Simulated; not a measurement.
The lattice constants in a series of structures.

Cell A: Cu3N (Pm-3m), 4 atoms in the cell; spin state with PBE: run without spin, k-point mesh 12×12×12 on the run's own vectors.
N sits at the corners of the cubic cell and Cu at the midpoints of its edges; the body centre is empty.

Cell B: Cu3PdN (anti-perovskite, Pm-3m), 5 atoms in the cell; this is a cell from a database of computed structures that this text hasn't matched to a measured one; spin state with PBE: run without spin, k-point mesh 12×12×12 on the run's own vectors.
N sits at the corners of the cubic cell, Cu at the midpoints of its edges and Pd at the body centre.

Plane-wave PAW calculations with the program, its default PAW set. Each column's cells are at rest at that level. Cells are local rest points, mostly with their start's symmetry. No Hubbard U is applied. The meshes named are those of the closing points. Distinct lengths of the conventional cell; for sheets those of the run's cell.

Values (Å):

```tsv
cell	PBE
A	3.826
B	3.885
```

With PBE the first length of B exceeds that of A by 0.059 Å.
